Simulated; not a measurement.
Born–Oppenheimer molecular dynamics of H7OSi2 (10 atoms, charge 0, multiplicity 2). It starts at the highest image of a converged band. Of that band: A vibrational analysis at the climbing image gives one clearly imaginary mode, 1997i cm⁻¹, and a faint second one (33i cm⁻¹) that may be numerical noise or a soft torsion: probably a first-order saddle point.

Level of theory: UHF/6-31G*.

```
ensemble                      : NVE (velocity Verlet)
time step                     : 0.5 fs
steps asked                   : 200
starting velocities drawn for : 300 K
seed                          : 9773
```

First frame:

```xyz
10
Properties=species:S:1:pos:R:3
Si 0.023 0.017 0.076
H -0.058 0.583 1.717
H 1.442 -0.203 -0.264
H -0.540 1.065 -0.796
O -0.818 -1.369 -0.110
Si -1.681 -2.663 0.390
H -0.963 -3.370 1.467
H -2.995 -2.231 0.899
H -1.876 -3.576 -0.747
H -0.095 0.911 2.643
```

Task: What does the run give?

Result: The run went to its last step.

```yaml
steps_done: 200
time_covered: 100 fs
mean_temperature_over_the_second_half: 802 K
spread_of_the_potential_energy_over_the_second_half: 9.9 meV per atom
mean_potential_energy_of_the_second_half_above_the_start: -51.9 meV per atom
```

The conserved energy stayed within 0.25 meV per atom of its start (net change -0.087 meV per atom), so the integration is sound. The kinetic energy rose, since the run started high on the potential surface and went downhill. It ends in pieces (H + H6OSi2), so much of that is their flight and rotation, not heat. A run of 0.1 ps of so small a system gives no equilibrium averages.

Task: What happens to the structure?

Result: Between its relaxed ends the band would form H2–H10 and break Si1–H2. These pairs go: H2–H10 0.98 → 11.47 Å, Si1–H2 1.74 → 1.53 Å. In the last frame they stand as before the step (other bonds may differ from the relaxed reactants and products). It ends as H + H6OSi2. Pairs count as bonded within 1.25 times the sum of covalent radii (0.12 Å more for H–H). Another seed would give other details.

Task: How do temperature and energy run in time?

Result: 
```
time (fs)  T (K)  potential energy less start (eV)  conserved less start (meV/atom)
        0    300                             0.000                             0.00
        3    230                             0.073                             0.09
        6    345                            -0.046                             0.04
        9    399                            -0.104                            -0.10
       12    525                            -0.233                            -0.03
       15    775                            -0.492                            -0.07
       18    658                            -0.369                             0.12
       21    935                            -0.658                            -0.13
       24    716                            -0.429                             0.12
       27    886                            -0.608                            -0.18
       30    768                            -0.483                             0.04
       33    689                            -0.401                             0.09
       36    916                            -0.639                            -0.16
       39    688                            -0.399                             0.21
       42    972                            -0.697                            -0.20
       45    758                            -0.473                             0.09
       48    764                            -0.480                             0.04
       51    850                            -0.570                            -0.16
       54    655                            -0.365                             0.17
       57    928                            -0.650                            -0.14
       60    740                            -0.454                             0.11
       63    897                            -0.617                            -0.03
       66    818                            -0.536                            -0.07
       69    743                            -0.458                            -0.02
       72    789                            -0.506                            -0.02
       75    664                            -0.375                             0.11
       78    919                            -0.641                            -0.08
       81    800                            -0.516                             0.06
       84    926                            -0.649                            -0.18
       87    771                            -0.486                             0.05
       90    689                            -0.401                             0.07
       93    873                            -0.594                            -0.14
       96    673                            -0.383                             0.19
       99    933                            -0.657                            -0.19
```

The run took 3.2 min on 1 thread of Arm Neoverse V2 (shared host), peak memory 0.14 GiB.
